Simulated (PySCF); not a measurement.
Gas-phase reaction: 2 B + 2 H₂ + 2 FO ⇌ BF(OH)₂ + BH₂F

Method: PySCF energies (xtb for GFN2) plus ideal-gas RRHO corrections (1 bar). † marks an energy on the PBE0/def2-TZVP geometry and frequencies; other levels use their own. Open shells (unrestricted): B (multiplicity 2, electronic degeneracy 6), FO (multiplicity 2, electronic degeneracy 4); the rest are closed-shell singlets. GFN2 has no spin-polarisation term. Spin-orbit splitting is ignored; it lowers the true energy and changes the entropy of B, FO. B3LYP is the form with VWN-RPA correlation. BF(OH)₂, BH₂F: computed as isolated molecules; such fragments, hydroxides, amides, oligomers or adducts are transient or little studied in the gas. The harmonic model lacks anharmonicity and excited electronic states, which grow with temperature; levels with a mode under 35 cm⁻¹ are left out. Internal rotation in BF(OH)₂ is treated as a harmonic vibration of one conformer, which makes the entropy rough.

| level | ΔE electronic, kJ | ΔH°(298 K), kJ | ΔS°(298 K), J/K | ΔG°(1200 K), kJ |
|---|---|---|---|---|
| B3LYP/def2-TZVP† | -2730 | -2664 | -503 | -2036 |
| GFN2-xTB | -3325 | -3260 | -502 | -2636 |
| PBE/def2-SVP | -2781 | -2717 | -503 | -2089 |
| PBE0/def2-QZVP† | -2786 | -2720 | -503 | -2092 |
| r2SCAN/def2-TZVP† | -2764 | -2698 | -503 | -2069 |
| ωB97M-V/def2-TZVP† | -2782 | -2717 | -503 | -2088 |
| ωB97X-V/def2-TZVP† | -2749 | -2683 | -503 | -2055 |
ΔH° is lowest at GFN2-xTB and highest at B3LYP/def2-TZVP†. No reference value is set beside these.
